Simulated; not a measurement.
Input for the program: R-CCSD(T)/aug-cc-pVDZ on CH4O (SMILES CO) with ghost functions, monomers drawn apart or pushed together.

Input:
```yaml
crystal:
  periodic: [false, false, false]
  atoms:
    - {symbol: C, position_ang: [-0.18359311, -0.59428527, 3.45102137]}
    - {symbol: O, position_ang: [-0.31567552, 0.72620139, 2.95410866]}
    - {symbol: H, position_ang: [-0.95957280, -1.26393939, 3.06122155]}
    - {symbol: H, position_ang: [-0.29019449, -0.54314625, 4.53414610]}
    - {symbol: H, position_ang: [0.79777061, -1.02727285, 3.22299978]}
    - {symbol: H, position_ang: [-0.22335997, 0.69679917, 1.99353883]}
basis:
  gaussian:
    orbitals: aug-cc-pVDZ
    ghost_atoms:
      - {symbol: C, position_ang: [0.70193346, 0.20810356, 0.02380111]}
      - {symbol: C, position_ang: [-0.60631052, 0.02689425, -0.10075928]}
      - {symbol: H, position_ang: [1.16581124, 1.16679141, -0.17398941]}
      - {symbol: H, position_ang: [1.36149892, -0.59620320, 0.32679066]}
      - {symbol: H, position_ang: [-1.06908126, -0.93283649, 0.09546946]}
      - {symbol: H, position_ang: [-1.26629227, 0.82981238, -0.40593051]}
magnetization: {spin_polarized: false}
correlation: {method: ccsd_t, electrons: outside_noble_gas}
scf: {lower_state_search: off}
```

Output:

```
WARN dft: RAYON_NUM_THREADS=2 ignored (pool sized by the plan → 2); use --threads N
Functional definition: HF
these checks for a lower state are left out or cut short: stability, starts, cluster_reference, orbital_swaps, neighbouring_geometries, increment
integrals: 0.48 GiB planned
1377 factors; integrals over basis functions are off by at most 9.3e-4 eV
mean field: 0.41 GiB planned
mean field evaluation 1: about -3129.0741 eV, gradient 3.0e1 eV
mean field evaluation 2: about -3129.0743 eV, gradient 3.0e1 eV
mean field evaluation 4: about -3130.9645 eV, gradient 2.7e0 eV
mean field evaluation 8: about -3130.9858 eV, gradient 1.1e-4 eV
mean field -3130.98575327 eV, -115.0616041744 hartree, gradient 1.1e-6 eV, S^2 0.000000; 0 other end points of the search recorded, 0 dependent functions left out
2 core orbitals not correlated
reference -3130.98575327 eV, -115.0616041744 hartree; 7, 7 occupied and 155, 155 virtual orbitals, 1377 factors
second order -9.82256521 eV of doubles, -0.00000000 eV of singles
coupled cluster: 1.70 GiB planned
cycle   1  -10.15300609 eV  change   -3.3e-1 eV  update   6.7e-2
cycle   2  -10.39671924 eV  change   -2.4e-1 eV  update   1.9e-2
cycle   3  -10.45797858 eV  change   -6.1e-2 eV  update   9.2e-3
cycle   4  -10.45605345 eV  change    1.9e-3 eV  update   1.9e-3
cycle   5  -10.45593707 eV  change    1.2e-4 eV  update   7.4e-4
cycle   6  -10.45620674 eV  change   -2.7e-4 eV  update   2.4e-4
cycle   7  -10.45614483 eV  change    6.2e-5 eV  update   8.5e-5
cycle   8  -10.45611425 eV  change    3.1e-5 eV  update   3.0e-5
cycle   9  -10.45611493 eV  change   -6.9e-7 eV  update   1.1e-5
perturbative correction -0.28733942 eV, -0.0105595290 hartree
Total energy: -3141.72920763 eV, -115.4564188399 hartree
Checks for a lower state left out: stability, starts, cluster_reference, orbital_swaps, neighbouring_geometries, increment
```

Self-consistency was reached.

Cost: roughly 18 core-seconds.
